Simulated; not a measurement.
Geometry (Å), basis def2-TZVP:
```xyz
3

B      0.01583     0.52899    -0.02416
Cl     1.50662    -0.27747     0.02560
Cl    -1.46209    -0.30072     0.01703
```

Output of a run of the program:

```
WARN dft: RAYON_NUM_THREADS=4 ignored (pool sized by the plan → 4); use --threads N
Functional definition: B3LYP
integrals: 0.03 GiB planned
695 factors; their error is unknown
mean field: 0.42 GiB planned
mean field evaluation 1: about -25722.5592 eV, gradient 1.1e1 eV
mean field evaluation 2: about -25722.4534 eV, gradient 1.3e1 eV
mean field evaluation 4: about -25723.3092 eV, gradient 7.1e-1 eV
mean field evaluation 8: about -25723.3727 eV, gradient 8.0e-2 eV
mean field evaluation 16: about -25723.3727 eV, gradient 3.1e-5 eV
mean field -25723.37273186 eV, -945.3165119674 hartree, gradient 3.1e-5 eV, S^2 0.752520; 0 other end points of the search recorded, 0 dependent functions left out
the calculation of the forces begins
reference -25723.37294373 eV, -945.3165197536 hartree; 20, 19 occupied and 85, 86 virtual orbitals, 695 factors
relax step   1: F+E_penalty+E_count = -25723.50567627 eV  Δ(F+E_penalty+E_count) = +0.000e0 eV  max|allowed force component| = 9.896e-1 eV/Å  Δτ_max = 0.0000 Å  (31 SCF iters, accepted)
these checks for a lower state are left out or cut short: starts, cluster_reference, orbital_swaps, neighbouring_geometries, increment
integrals: 0.03 GiB planned
695 factors; their error is unknown
mean field: 0.42 GiB planned
mean field -25723.40995409 eV, -945.3178798592 hartree, gradient 1.6e-5 eV, S^2 0.752550; 0 other end points of the search recorded, 0 dependent functions left out
the calculation of the forces begins
reference -25723.41016648 eV, -945.3178876646 hartree; 20, 19 occupied and 85, 86 virtual orbitals, 695 factors
relax step   2: F+E_penalty+E_count = -25723.54153621 eV  Δ(F+E_penalty+E_count) = -3.586e-2 eV  max|allowed force component| = 4.207e-1 eV/Å  Δτ_max = 0.0352 Å  (32 SCF iters, accepted)
these checks for a lower state are left out or cut short: starts, cluster_reference, orbital_swaps, neighbouring_geometries, increment
integrals: 0.03 GiB planned
695 factors; their error is unknown
mean field: 0.42 GiB planned
mean field evaluation 32: about -25723.4181 eV, gradient 1.3e-5 eV
mean field -25723.41809073 eV, -945.3181788752 hartree, gradient 1.3e-5 eV, S^2 0.752580; 0 other end points of the search recorded, 0 dependent functions left out
the calculation of the forces begins
reference -25723.41830352 eV, -945.3181866951 hartree; 20, 19 occupied and 85, 86 virtual orbitals, 695 factors
relax step   3: F+E_penalty+E_count = -25723.54885624 eV  Δ(F+E_penalty+E_count) = -7.320e-3 eV  max|allowed force component| = 8.549e-2 eV/Å  Δτ_max = 0.0191 Å  (33 SCF iters, accepted)
these checks for a lower state are left out or cut short: starts, cluster_reference, orbital_swaps, neighbouring_geometries, increment
integrals: 0.03 GiB planned
695 factors; their error is unknown
mean field: 0.42 GiB planned
mean field -25723.41836134 eV, -945.3181888199 hartree, gradient 1.2e-5 eV, S^2 0.752589; 0 other end points of the search recorded, 0 dependent functions left out
the calculation of the forces begins
reference -25723.41857417 eV, -945.3181966414 hartree; 20, 19 occupied and 85, 86 virtual orbitals, 695 factors
relax step   4: F+E_penalty+E_count = -25723.54913452 eV  Δ(F+E_penalty+E_count) = -2.783e-4 eV  max|allowed force component| = 2.264e-3 eV/Å  Δτ_max = 0.0046 Å  (33 SCF iters, accepted)
these checks for a lower state are left out or cut short: starts, cluster_reference, orbital_swaps, neighbouring_geometries, increment
integrals: 0.03 GiB planned
695 factors; their error is unknown
mean field: 0.42 GiB planned
mean field -25723.41836463 eV, -945.3181889411 hartree, gradient 1.2e-5 eV, S^2 0.752589; 0 other end points of the search recorded, 0 dependent functions left out
the calculation of the forces begins
reference -25723.41857747 eV, -945.3181967626 hartree; 20, 19 occupied and 85, 86 virtual orbitals, 695 factors
relax step   5: F+E_penalty+E_count = -25723.54913478 eV  Δ(F+E_penalty+E_count) = -2.572e-7 eV  max|allowed force component| = 2.582e-5 eV/Å  Δτ_max = 0.0002 Å  (23 SCF iters, accepted)
integrals: 0.03 GiB planned
695 factors; their error is unknown
mean field: 0.42 GiB planned
mean field evaluation 64: about -25723.4184 eV, gradient 1.1e-5 eV
mean field -25723.41836463 eV, -945.3181889411 hartree, gradient 1.2e-5 eV, S^2 0.752589; 1 other end points of the search recorded, 0 dependent functions left out
the calculation of the forces begins
reference -25723.41857747 eV, -945.3181967626 hartree; 20, 19 occupied and 85, 86 virtual orbitals, 695 factors
Total energy: -25723.54934761 eV, -945.3230024768 hartree
Atom 0 at     0.016083     0.508403    -0.023017 Å, force     0.000003     0.000026    -0.000001 eV/Å
Atom 1 at     1.558984    -0.266743     0.025178 Å, force    -0.000010    -0.000012     0.000001 eV/Å
Atom 2 at    -1.514714    -0.290867     0.016312 Å, force     0.000007    -0.000014     0.000001 eV/Å
Dipole moment:     0.000483    -0.062862     0.003495 e Å
```

Q: Write an input that produces this run.

A: Several could match; the one computed here: 
Input:
```yaml
crystal:
  periodic: [false, false, false]
  atoms:
    - {symbol: B, position_ang: [0.01582834, 0.52898861, -0.02416173]}
    - {symbol: Cl, position_ang: [1.50661519, -0.27747077, 0.02560056]}
    - {symbol: Cl, position_ang: [-1.46209065, -0.30072427, 0.01703480]}
basis:
  gaussian:
    orbitals: def2-TZVP
hamiltonian:
  xc: b3lyp
  dispersion: d3bj
magnetization: {spin_polarized: true, initial_magnetization: 1}
relax: {f_tol: 0.002, max_steps: 150}
```
